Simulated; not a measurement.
**[PH2]− (SMILES [PH2-]) at 6 levels**

We compute a comparison of 6 runs (HSE06/3-21G, CAM-B3LYP/6-31G*, r2SCAN/6-31G*, wB97X/6-31G*, BCCD(T)/3-21G, CCSDT(Q)/6-31G*) of [PH2]−. 

The calculation is run with an electronic-structure code.

2 further runs of the same task are left out: 2 that didn't finish.

**1. The system as given**

The species is [PH2]− (3 atoms), meant as a singlet with charge -1. As SMILES, `[PH2-]`. The H2–P1 distance was set to 3.363 Å, away from the relaxed value. At this shape a bond of the SMILES string is far longer than usual.

Bond lengths: P1–H3 1.345 Å.

**2. The energy at HSE06/3-21G (run 1)**

File in.yaml:

```yaml
crystal:
  periodic: [false, false, false]
  atoms:
    - {symbol: P, position_ang: [1.088916, -2.219282, 0.364930]}
    - {symbol: H, position_ang: [0.105590, 0.990220, 0.165130]}
    - {symbol: H, position_ang: [-0.014504, -2.622352, -0.290300]}
basis:
  gaussian:
    orbitals: 3-21G.json
total_charge: -1
hamiltonian:
  xc: {name: HSE06}
accuracy: high
```

The basis set 3-21G is read from a file made from the Basis Set Exchange's data (not shown).

On the command line:

```sh
$ dft run in.yaml --threads 1 --pin off --max-ram 2610MiB --events-out events.jsonl --progress --plain --runs-dir runs
```

Output:

```text
Warning: RAYON_NUM_THREADS=1 ignored (pool sized by the plan → 1); use --threads N
Functional definition: HSE06
  name "HSE06"
  parameter a = 0.25
  parameter omega = 0.11/bohr
  exchange = pbe_x - a*pbe_x_sr(omega) + a*exact_x_sr(omega)
  correlation = pbe_c
311 factors; integrals over basis functions are off by at most 3.5e-9 eV
62 factors; integrals over basis functions are off by at most 1.0e-9 eV
mean field evaluation 1: about -9261.7663 eV, gradient 1.9e1 eV
mean field evaluation 2: about -9247.9682 eV, gradient 4.0e1 eV
mean field evaluation 4: about -9264.8732 eV, gradient 5.6e0 eV
mean field evaluation 8: about -9265.1080 eV, gradient 2.5e-1 eV
mean field evaluation 16: about -9265.1047 eV, gradient 8.1e-6 eV
mean field -9265.10467910 eV, -340.4863168435 hartree, gradient 7.2e-8 eV, S^2 0.000000; 1 other end points of the search recorded, 0 dependent functions left out
reference -9265.10468104 eV, -340.4863169148 hartree; 9, 9 occupied and 8, 8 virtual orbitals, 311 factors
Total energy: -9265.10468104 eV, -340.4863169148 hartree
```

Run time: 0.71 s. Hardware: 1 thread of Arm Neoverse V1, shared host.

**3. A single-point energy at CAM-B3LYP/6-31G(d) (spherical functions) (run 2)**

File in.yaml:

```yaml
crystal:
  periodic: [false, false, false]
  atoms:
    - symbol: P
      position_ang: [1.088916, -2.219282, 0.364930]
    - symbol: H
      position_ang: [0.105590, 0.990220, 0.165130]
    - symbol: H
      position_ang: [-0.014504, -2.622352, -0.290300]
basis:
  gaussian: {orbitals: 6-31G_st_-spherical.json}
total_charge: -1
hamiltonian: {xc: {name: CAM-B3LYP}}
accuracy: high
```

The basis set 6-31G* is read from a file made from the Basis Set Exchange's data (not shown).

On the command line:

```sh
$ dft run in.yaml --threads 1 --pin off --max-ram 2610MiB --events-out events.jsonl --progress --plain --runs-dir runs
```

Output:

```text
Warning: RAYON_NUM_THREADS=1 ignored (pool sized by the plan → 1); use --threads N
Functional definition: CAM-B3LYP
  name "CAM-B3LYP"
  parameter alpha = 0.19
  parameter beta = 0.46
  parameter omega = 0.33/bohr
  parameter ac = 0.81
  exchange = (1 - alpha - beta)*b88_x + beta*b88_x_sr(omega) + alpha*exact_x + beta*exact_x_lr(omega)
  correlation = (1 - ac)*vwn5_c + ac*lyp_c
370 factors; integrals over basis functions are off by at most 6.0e-9 eV
158 factors; integrals over basis functions are off by at most 1.1e-9 eV
mean field evaluation 1: about -9313.4216 eV, gradient 1.8e1 eV
mean field evaluation 2: about -9302.5106 eV, gradient 3.7e1 eV
mean field evaluation 4: about -9315.9848 eV, gradient 1.3e0 eV
mean field evaluation 8: about -9315.9920 eV, gradient 2.1e-2 eV
mean field evaluation 16: about -9315.9920 eV, gradient 1.2e-6 eV
mean field -9315.99203439 eV, -342.3563926576 hartree, gradient 5.2e-8 eV, S^2 0.000000; 1 other end points of the search recorded, 0 dependent functions left out
reference -9315.99204796 eV, -342.3563931563 hartree; 9, 9 occupied and 13, 13 virtual orbitals, 370 factors
Total energy: -9315.99204796 eV, -342.3563931563 hartree
```

Run time: 0.89 s. Hardware: 1 thread of Arm Neoverse V1, shared host.

Runs 3 to 5 aren't shown in full; the table further down has their settings and results.

**4. A single-point energy at CCSDT(Q)/6-31G(d) (spherical functions) (run 6)**

File molecule.yaml:

```yaml
crystal:
  periodic: [false, false, false]
  atoms:
    - {symbol: P, position_ang: [1.088916, -2.219282, 0.364930]}
    - {symbol: H, position_ang: [0.105590, 0.990220, 0.165130]}
    - {symbol: H, position_ang: [-0.014504, -2.622352, -0.290300]}
basis:
  gaussian: {orbitals: 6-31G_st_-spherical.json}
total_charge: -1
correlation: {method: ccsdt_q, frozen_orbitals: {H: 0, P: 5}}
scf: {omitted_lower_state_checks: [cluster_reference, increment]}
accuracy: high
```

The basis set 6-31G* is read from a file made from the Basis Set Exchange's data (not shown).

On the command line:

```sh
$ dft run molecule.yaml --threads 1 --pin off --max-ram 2610MiB --events-out events.jsonl --progress --plain --runs-dir runs
```

Output:

```text
Warning: RAYON_NUM_THREADS=1 ignored (pool sized by the plan → 1); use --threads N
[... 12 lines left out ...]
5 core orbitals not correlated: weight in the atoms' cores, before any rotation towards them, 1.000 or more for the frozen orbitals, at most 0.000 for the correlated occupied ones
[... 36 lines left out ...]
WARN: these amplitudes may be one of several solutions (largest doubles amplitude 0.68, level shift 1.11 eV)
Total energy: -9302.14551682 eV, -341.8475425223 hartree
Checks for a lower state left out: cluster_reference, increment
```

It took 0.83 s on 1 thread of Arm Neoverse V1, shared host.

**5. All runs side by side**

```tsv
run	level	frozen core orbitals	energy (Eh)	wall time
1	HSE06/3-21G	–	-340.486317	0.71 s
2	CAM-B3LYP/6-31G* (spherical functions)	–	-342.356393	0.89 s
3	r2SCAN/6-31G* (spherical functions)	–	-342.335586	1.8 s
4	wB97X/6-31G* (spherical functions)	–	-342.336733	4.2 s
5	BCCD(T)/3-21G	5	-340.076303	0.24 s
6	CCSDT(Q)/6-31G* (spherical functions)	5	-341.847543	0.83 s
```

**6. What came out**

| quantity | value |
| --- | --- |
| run 6: total energy | -341.84754 Eh |
| run 6: correlation energy (5 core orbitals frozen) | -174.6 mEh |
| run 6: T1 diagnostic | 0.134 |

In words: Totals of different functionals can't be ranked against each other. In runs 5, 6 the log says that unrestricted orbitals would lower the reference, so the values rest on an unstable closed-shell determinant (other closed-shell runs at this shape may share the fault). All runs together took 8.7 s, the longest 4.2 s.
